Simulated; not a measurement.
# CsCl-type TlCl

The numbers are results of r²SCAN (PAW), not measurements.

Settings: plane-wave cutoff 560 eV, 10×10×10 k mesh, Fermi–Dirac smearing 0.01 eV, scalar-relativistic PAW data made under PBE.

Cell: measured lattice: a = b = c = 3.842 Å, α = β = γ = 90.00°.

For CsCl-type TlCl, the band gap comes out as 2.51 eV and the Γ–Γ gap comes out as 9.91 eV.

Note: cell and atoms aren't relaxed at this level.

Spin–orbit coupling is not included; with these elements it can move the gap by several tenths of an eV or more.

Cost on a shared machine: about 11 core-seconds (a rough figure).
